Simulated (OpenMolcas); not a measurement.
# SiNH2Cl (SMILES N[Si]Cl): a chain of runs

We compute a single-point energy (HF/ANO-RCC-MB), then the vertical excitations (CASSCF(6,6)/ANO-RCC-VTZP), then the excited states (CASPT2(6,6)/ANO-RCC-VTZP), then the excited states (CASPT2[IPEA 0](6,6)/ANO-RCC-VTZP), then the excited states (CASPT2[IPEA 0](6,6)/ANO-RCC-VTZP) of SiNH2Cl. 

Program for the calculation: OpenMolcas 26.06.

1 further run of the same task is left out (it didn't finish).

### 1 The system as given

SiNH2Cl has 5 atoms, charge 0, and is taken as a singlet. As SMILES, `N[Si]Cl`. The shape is that of a PBE0-D4/def2-TZVP optimisation. This is one conformer, not always the lowest.

Bond lengths: N1–Si2 1.701 Å, Si2–Cl3 2.104 Å, N1–H4 1.009 Å, N1–H5 1.010 Å. Angles: N1–Si2–Cl3 98.2°, Si2–N1–H4 121.0°, Si2–N1–H5 126.0°, H4–N1–H5 113.0°.

### 2 A single-point energy at HF/ANO-RCC-MB (DKH2) (run 1)

The input, step1.input:

```
* ClH2NSi Hartree-Fock
&GATEWAY
XBAS
N.ANO-RCC-MB
Si.ANO-RCC-MB
Cl.ANO-RCC-MB
H.ANO-RCC-MB
End of Basis
ZMAT
N1
Si2 1 1.700565
Cl3 2 2.104344 1 98.20658
H4 1 1.009029 2 121.04357 3 179.99707
H5 1 1.009622 4 112.99555 2 179.99345
End of ZMAT
&SEWARD
Relativistic=R02E00
&SCF
PrOrbitals=1 2
```

Started as:

```
$ export MOLCAS_MEM=1860
$ pymolcas step1.input > step1.log
```

What it wrote:

```text
--- Start Module: gateway ---
[...]
--- Stop Module: gateway /rc=_RC_ALL_IS_WELL_ ---
--- Start Module: seward ---
[...]
      Basis functions           25
--- Stop Module: seward /rc=_RC_ALL_IS_WELL_ ---
[...]
--- Start Module: scf ---
[...]
       Convergence after   9 Iterations
[...]
::    Total SCF energy                               -806.0024500477
[...]
      Total spin, S                                     0.0000000000
[...]
      Total electronic charge=   40.000000
      Total            charge=   -0.000000
[...]
      Dipole Moment (debye):
      Origin of the operator (angstrom)=    0.9217   -0.0000    1.4744
                   X= -2.5352E+00               Y= -1.8696E-04               Z= -2.6498E+00           Total=  3.6673E+00
      Quadrupole Moment (debye*angstrom):
[...]
--- Stop Module: scf /rc=_RC_ALL_IS_WELL_ ---
[...]
```

It took 2.2 s on 1 thread of Arm Neoverse V1, shared host; peak memory 0.38 GiB.

### 3 The vertical excitations at CASSCF(6,6)/ANO-RCC-VTZP (DKH2, RICD fitting, 3 states averaged) (run 2)

The input, step2.input:

```
* ClH2NSi CASSCF

&GATEWAY
 XBAS
 N.ANO-RCC-MB
 Si.ANO-RCC-MB
 Cl.ANO-RCC-MB
 H.ANO-RCC-MB
 End of Basis
 ZMAT
 N1
 Si2 1 1.700565
 Cl3 2 2.104344 1 98.20658
 H4 1 1.009029 2 121.04357 3 179.99707
 H5 1 1.009622 4 112.99555 2 179.99345
 End of ZMAT

&SEWARD
 RELATIVISTIC
 R02E00

&RASSCF
 FILEORB
 $CurrDir/step1.ScfOrb
 SPIN
 1
 NACTEL
 6 0 0
 INACTIVE
 17
 RAS2
 6
 CIROOT
 3 3 1
 ORBLISTING
 Nothing
>>> COPY $Project.RunFile RUNFIL1
>>> COPY $Project.RasOrb INPORB

&GATEWAY
 XBAS
 N.ANO-RCC-VTZP
 Si.ANO-RCC-VTZP
 Cl.ANO-RCC-VTZP
 H.ANO-RCC-VTZP
 End of Basis
 ZMAT
 N1
 Si2 1 1.700565
 Cl3 2 2.104344 1 98.20658
 H4 1 1.009029 2 121.04357 3 179.99707
 H5 1 1.009622 4 112.99555 2 179.99345
 End of ZMAT
 RICD

&SEWARD
 RELATIVISTIC
 R02E00
>>> COPY $Project.RunFile RUNFIL2

&EXPBAS

&RASSCF
 FILEORB
 $Project.ExpOrb
 SPIN
 1
 NACTEL
 6 0 0
 INACTIVE
 17
 RAS2
 6
 CIROOT
 3 3 1
 ORBLISTING
 NoCore
```

Started as:

```
$ export MOLCAS_MEM=1860
$ pymolcas step2.input > step2.log
```

What it wrote:

```text
--- Start Module: gateway ---
[...]
--- Stop Module: gateway /rc=_RC_ALL_IS_WELL_ ---
[...]
      Basis functions           25
[...]
      Number of active orbitals                  6
[...]
      Spin quantum number                      0.0
[...]
      Active orbitals                            6
[...]
      Number of CSFs                           175
[...]
      Number of root(s) required                 3
[...]
      Convergence after 43 iterations
[...]
      printout of CI-coefficients larger than  0.05 for root  1
      energy=    -806.021661
      conf/sym  111111     Coeff  Weight
             1  222000  -0.97946 0.95934
             3  22u0d0   0.11149 0.01243
            11  220200   0.08323 0.00693
            13  220020   0.06969 0.00486
            34  202002   0.05780 0.00334
[...]
      Natural orbitals and occupation numbers for root  1
      sym 1:   1.998833   1.985588   1.964106   0.014047   0.022717   0.014709
      Natural orbitals and occupation numbers for root  2
      sym 1:   1.989791   1.976652   1.002734   1.000000   0.013167   0.017657
      Natural orbitals and occupation numbers for root  3
      sym 1:   1.007918   1.987040   1.962287   1.000000   0.023092   0.019663
      ************************************************************************************************************************
      *                                                    Final results                                                     *
[...]
::    RASSCF root number  1 Total energy:   -806.02166118
::    RASSCF root number  2 Total energy:   -805.84886673
::    RASSCF root number  3 Total energy:   -805.78705218
[...]
      Basis functions          126
[...]
--- Start Module: expbas ---
[...]
--- Stop Module: expbas /rc=_RC_ALL_IS_WELL_ ---
--- Start Module: rasscf ---
[...]
      Convergence after 22 iterations
[...]
      Natural orbitals and occupation numbers for root  1
      sym 1:   1.999840   1.988899   1.961378   0.018387   0.019758   0.011737
      Natural orbitals and occupation numbers for root  2
      sym 1:   1.994284   1.982794   1.000578   1.000000   0.007748   0.014595
      Natural orbitals and occupation numbers for root  3
      sym 1:   1.006120   1.988876   1.958578   1.000000   0.034634   0.011791
      ************************************************************************************************************************
      *                                                    Final results                                                     *
[...]
::    RASSCF root number  1 Total energy:   -806.22906822
::    RASSCF root number  2 Total energy:   -806.05206564
::    RASSCF root number  3 Total energy:   -805.98432693
[...]
      Total electronic charge=   40.000000
      Total            charge=   -0.000000
[...]
      Dipole Moment (debye):
      Origin of the operator (angstrom)=    0.9217   -0.0000    1.4744
                   X=  4.1243E+00               Y= -1.6056E-04               Z= -1.6071E+00           Total=  4.4264E+00
      Quadrupole Moment (debye*angstrom):
[...]
--- Stop Module: rasscf /rc=_RC_ALL_IS_WELL_ ---
[...]
```

Wall time 30 s (1 thread of Arm Neoverse V1, shared host); peak memory 0.38 GiB.

The roots found:

```csv
excited state,energy (eV)
1,4.816
2,6.660
```

### 4 The vertical excitations at CASPT2(6,6)/ANO-RCC-VTZP (DKH2, RICD fitting, ipea shift 0.25 Eh, pt2 variant RMS, 3 states averaged) (run 3)

The input, step3.inp:

```
* ClH2NSi CASPT2

&GATEWAY
  XBAS
  N.ANO-RCC-VTZP
  Si.ANO-RCC-VTZP
  Cl.ANO-RCC-VTZP
  H.ANO-RCC-VTZP
  End of Basis
  ZMAT
  N1
  Si2 1 1.700565
  Cl3 2 2.104344 1 98.20658
  H4 1 1.009029 2 121.04357 3 179.99707
  H5 1 1.009622 4 112.99555 2 179.99345
  End of ZMAT
  RICD

&SEWARD
  Relativistic=R02E00

&RASSCF
  FileOrb=$CurrDir/step2.RasOrb
  Spin=1
  Nactel=6 0 0
  Inactive=17
  Ras2=6
  CIRoot=3 3 1
  LevShft=1
  OrbListing=NoCore

&CASPT2
  RMultistate=all
  IPEA=0.25
  Imaginary=0.3
```

Started as:

```
$ export MOLCAS_MEM=1860
$ pymolcas step3.inp > step3.log
```

What it wrote:

```text
--- Start Module: gateway ---
[...]
--- Stop Module: gateway /rc=_RC_ALL_IS_WELL_ ---
[...]
      Basis functions          126
[...]
--- Start Module: rasscf ---
[...]
      Number of active orbitals                  6
[...]
      Spin quantum number                      0.0
[...]
      Active orbitals                            6
[...]
      Number of CSFs                           175
[...]
      Number of root(s) required                 3
[...]
      Convergence after  4 iterations
[...]
      printout of CI-coefficients larger than  0.05 for root  1
      energy=    -806.229068
      conf/sym  111111     Coeff  Weight
             1  222000  -0.98727 0.97471
            11  220200   0.09273 0.00860
            13  220020   0.09408 0.00885
            34  202002   0.06406 0.00410
[...]
      Natural orbitals and occupation numbers for root  1
      sym 1:   1.999840   1.988898   1.961378   0.018387   0.019759   0.011738
      Natural orbitals and occupation numbers for root  2
      sym 1:   1.994283   1.982793   1.000578   1.000000   0.007750   0.014596
      Natural orbitals and occupation numbers for root  3
      sym 1:   1.006122   1.988876   1.958575   1.000000   0.034635   0.011792
      ************************************************************************************************************************
      *                                                    Final results                                                     *
[...]
::    RASSCF root number  1 Total energy:   -806.22906805
::    RASSCF root number  2 Total energy:   -806.05206634
::    RASSCF root number  3 Total energy:   -805.98432640
[...]
      Total electronic charge=   40.000000
      Total            charge=   -0.000000
[...]
      Dipole Moment (debye):
      Origin of the operator (angstrom)=    0.9217   -0.0000    1.4744
                   X=  4.1241E+00               Y= -1.6126E-04               Z= -1.6072E+00           Total=  4.4262E+00
      Quadrupole Moment (debye*angstrom):
[...]
--- Stop Module: rasscf /rc=_RC_ALL_IS_WELL_ ---
[...]
--- Start Module: caspt2 ---
[...]
      Reference weight:           0.84661
[...]
::    RMS-CASPT2 Root  1     Total energy:   -806.73794054
::    RMS-CASPT2 Root  2     Total energy:   -806.56472362
::    RMS-CASPT2 Root  3     Total energy:   -806.49295982
[...]
--- Stop Module: caspt2 /rc=_RC_ALL_IS_WELL_ ---
[...]
```

Run time: 31 s. Hardware: 1 thread of Arm Neoverse V1, shared host; peak memory 0.22 GiB.

The roots found:

```csv
excited state,energy (eV)
1,4.713
2,6.666
```

### 5 The excited states at CASPT2[IPEA 0](6,6)/ANO-RCC-VTZP (DKH2, RICD fitting, ipea shift 0 Eh, pt2 variant MS, 3 states averaged, sigma1 shift 0.2) (run 4)

The input, step4.inp:

```
>>> EXPORT MOLCAS_PRINT=2
&gateway
xbas
N.ANO-RCC-VTZP
Si.ANO-RCC-VTZP
Cl.ANO-RCC-VTZP
H.ANO-RCC-VTZP
End of Basis
zmat
N1
Si2 1 1.700565
Cl3 2 2.104344 1 98.20658
H4 1 1.009029 2 121.04357 3 179.99707
H5 1 1.009622 4 112.99555 2 179.99345
End of ZMAT
ricd
&seward
relativistic
R02E00
&rasscf
fileorb
$CurrDir/step2.RasOrb
spin
1
nactel
6 0 0
inactive
17
ras2
6
ciroot
3 3 1
orblisting
NoCore
&caspt2
multistate
all
ipea
0
sig1
0.2
&rassi
nrofjobiphs
1 all
iphnames
JOBMIX
ejob
```

Started as:

```
$ export MOLCAS_MEM=1860
$ pymolcas step4.inp > step4.log
```

What it wrote:

```text
--- Start Module: gateway ---
[...]
--- Stop Module: gateway /rc=_RC_ALL_IS_WELL_ ---
[...]
      Basis functions          126
[...]
      Number of active orbitals                  6
[...]
      Spin quantum number                      0.0
[...]
      Active orbitals                            6
[...]
      Number of CSFs                           175
[...]
      Number of root(s) required                 3
[...]
      Convergence after  4 iterations
[...]
      printout of CI-coefficients larger than  0.05 for root  1
      energy=    -806.229068
      conf/sym  111111     Coeff  Weight
             1  222000  -0.98727 0.97471
            11  220200   0.09273 0.00860
            13  220020   0.09408 0.00885
            34  202002   0.06406 0.00410
[...]
      Natural orbitals and occupation numbers for root  1
      sym 1:   1.999840   1.988898   1.961378   0.018386   0.019759   0.011738
      Natural orbitals and occupation numbers for root  2
      sym 1:   1.994282   1.982793   1.000578   0.999999   0.007751   0.014597
      Natural orbitals and occupation numbers for root  3
      sym 1:   1.006123   1.988876   1.958574   1.000000   0.034636   0.011792
      ************************************************************************************************************************
      *                                                    Final results                                                     *
[...]
::    RASSCF root number  1 Total energy:   -806.22906806
::    RASSCF root number  2 Total energy:   -806.05206655
[...]
      Total electronic charge=   40.000000
      Total            charge=   -0.000000
[...]
      Dipole Moment (debye):
      Origin of the operator (angstrom)=    0.9217   -0.0000    1.4744
                   X=  4.1240E+00               Y= -1.6156E-04               Z= -1.6072E+00           Total=  4.4261E+00
      Quadrupole Moment (debye*angstrom):
[...]
--- Start Module: caspt2 ---
[...]
::    MS-CASPT2 Root  3     Total energy:   -806.50451679
[...]
--- Stop Module: caspt2 /rc=_RC_ALL_IS_WELL_ ---
[...]
--- Start Module: rassi ---
[...]
 ###    WARNING: EJOB used when HEFF is available, possible                  ###
 ###    extra interaction between states is ignored!                         ###
 ###############################################################################
[...]
::    RASSI State    1     Total energy:    -806.73926761971052
::    RASSI State    2     Total energy:    -806.57404656099106
::    RASSI State    3     Total energy:    -806.50451678563672
[...]
  SPIN-FREE ENERGIES:
  (Shifted by EMIN (a.u.) =       -806.7392676197)
 SF State       Relative EMIN(au)   Rel lowest level(eV)    D:o, cm**(-1)
     1             0.0000000000        0.0000000000              0.0000
     2             0.1652210587        4.4958940448          36261.8310
     3             0.2347508341        6.3878956175          51521.8528
[...]
--- Stop Module: rassi /rc=_RC_ALL_IS_WELL_ ---
[...]
```

Run time: 32 s. Hardware: 1 thread of Arm Neoverse V1, shared host; peak memory 0.22 GiB.

The roots found:

```csv
excited state,energy (eV),strength
1,4.496,0.1500
2,6.388,0.0130
```

### 6 The vertical excitations at CASPT2[IPEA 0](6,6)/ANO-RCC-VTZP (DKH2, RICD fitting, ipea shift 0 Eh, pt2 variant SS, 3 states averaged) (run 5)

The input, step5.input:

```
&GATEWAY
 XBAS
 N.ANO-RCC-VTZP
 Si.ANO-RCC-VTZP
 Cl.ANO-RCC-VTZP
 H.ANO-RCC-VTZP
 End of Basis
 ZMAT
 N1
 Si2 1 1.700565
 Cl3 2 2.104344 1 98.20658
 H4 1 1.009029 2 121.04357 3 179.99707
 H5 1 1.009622 4 112.99555 2 179.99345
 End of ZMAT
 RICD

&SEWARD
 Relativistic=R02E00

&RASSCF
 FileOrb=$CurrDir/step2.RasOrb
 Spin=1
 Nactel=6 0 0
 Inactive=17
 Ras2=6
 CIRoot=3 3 1
 LevShft=1.5
 OrbListing=NoCore

&CASPT2
 Multistate=all
 NoMultistate
 IPEA=0
 Imaginary=0.3
```

Started as:

```
$ export MOLCAS_MEM=1860
$ pymolcas step5.input > step5.log
```

What it wrote:

```text
--- Start Module: gateway ---
[...]
--- Stop Module: gateway /rc=_RC_ALL_IS_WELL_ ---
[...]
      Basis functions          126
[...]
--- Start Module: rasscf ---
[...]
      Number of active orbitals                  6
[...]
      Spin quantum number                      0.0
[...]
      Active orbitals                            6
[...]
      Number of CSFs                           175
[...]
      Number of root(s) required                 3
[...]
      Convergence after  4 iterations
[...]
      printout of CI-coefficients larger than  0.05 for root  1
      energy=    -806.229068
      conf/sym  111111     Coeff  Weight
             1  222000  -0.98727 0.97471
            11  220200   0.09273 0.00860
            13  220020   0.09408 0.00885
            34  202002   0.06406 0.00410
[...]
      Natural orbitals and occupation numbers for root  1
      sym 1:   1.999840   1.988898   1.961378   0.018387   0.019759   0.011738
      Natural orbitals and occupation numbers for root  2
      sym 1:   1.994283   1.982793   1.000578   1.000000   0.007750   0.014596
      Natural orbitals and occupation numbers for root  3
      sym 1:   1.006121   1.988876   1.958576   1.000000   0.034635   0.011792
      ************************************************************************************************************************
      *                                                    Final results                                                     *
[...]
::    RASSCF root number  1 Total energy:   -806.22906805
::    RASSCF root number  2 Total energy:   -806.05206623
::    RASSCF root number  3 Total energy:   -805.98432651
[...]
      Total electronic charge=   40.000000
      Total            charge=   -0.000000
[...]
      Dipole Moment (debye):
      Origin of the operator (angstrom)=    0.9217   -0.0000    1.4744
                   X=  4.1242E+00               Y= -1.6104E-04               Z= -1.6072E+00           Total=  4.4262E+00
      Quadrupole Moment (debye*angstrom):
[...]
--- Stop Module: rasscf /rc=_RC_ALL_IS_WELL_ ---
[...]
--- Start Module: caspt2 ---
[...]
      Reference weight:           0.83841
[...]
::    CASPT2 Root  1     Total energy:   -806.73896376
::    CASPT2 Root  2     Total energy:   -806.57333977
::    CASPT2 Root  3     Total energy:   -806.50369398
[...]
--- Stop Module: caspt2 /rc=_RC_ALL_IS_WELL_ ---
[...]
```

Run time: 30 s. Hardware: 1 thread of Arm Neoverse V1, shared host; peak memory 0.22 GiB.

The roots found:

```csv
excited state,energy (eV)
1,4.507
2,6.402
```

### 7 Summary of results

| quantity | value |
| --- | --- |
| run 1, HF/ANO-RCC-MB: total energy | -806.00245 Eh |
| run 1, HF/ANO-RCC-MB: dipole moment | 3.67 D |
| run 1, HF/ANO-RCC-MB: HOMO energy | -9.89 eV |
| run 1, HF/ANO-RCC-MB: LUMO energy | 1.57 eV |
| run 1, HF/ANO-RCC-MB: HOMO–LUMO gap | 11.46 eV |
| run 2, CASSCF(6,6)/ANO-RCC-VTZP: energy of the lowest of 3 roots | -806.22907 Eh |
| run 2, CASSCF(6,6)/ANO-RCC-VTZP: dipole moment (CASSCF density) | 3.39 D |
| run 2, CASSCF(6,6)/ANO-RCC-VTZP: lowest excitation energy within this active space | 4.82 eV |
| run 3, CASPT2(6,6)/ANO-RCC-VTZP: energy of the lowest of 3 roots | -806.73794 Eh |
| run 3, CASPT2(6,6)/ANO-RCC-VTZP: dipole moment (CASSCF density) | 3.39 D |
| run 3, CASPT2(6,6)/ANO-RCC-VTZP: lowest excitation energy within this active space | 4.71 eV |
| run 4, CASPT2[IPEA 0](6,6)/ANO-RCC-VTZP: energy of the lowest of 3 roots | -806.73927 Eh |
| run 4, CASPT2[IPEA 0](6,6)/ANO-RCC-VTZP: dipole moment (CASSCF density) | 3.39 D |
| run 4, CASPT2[IPEA 0](6,6)/ANO-RCC-VTZP: lowest excitation energy within this active space | 4.50 eV |
| run 5, CASPT2[IPEA 0](6,6)/ANO-RCC-VTZP: energy of the lowest of 3 roots | -806.73896 Eh |
| run 5, CASPT2[IPEA 0](6,6)/ANO-RCC-VTZP: lowest excitation energy within this active space | 4.51 eV |

What this shows: Mulliken charges (run 1, HF/ANO-RCC-MB) run from -0.79 on N1 to +0.73 on Si2; they depend strongly on the basis. The orbitals (run 2, CASSCF(6,6)/ANO-RCC-VTZP) are averaged over several states, so each root lies above its own optimum (it can stand above Hartree-Fock), and forces and dipoles share that bias. The orbitals (run 4, CASPT2[IPEA 0](6,6)/ANO-RCC-VTZP) are averaged over several states, so each root lies above its own optimum (it can stand above Hartree-Fock), and forces and dipoles share that bias. The brightest of the 2 transitions from the ground state lies at 4.50 eV (276 nm, f = 0.150). The orbitals (run 5, CASPT2[IPEA 0](6,6)/ANO-RCC-VTZP) are averaged over several states, so each root lies above its own optimum (it can stand above Hartree-Fock), and forces and dipoles share that bias.
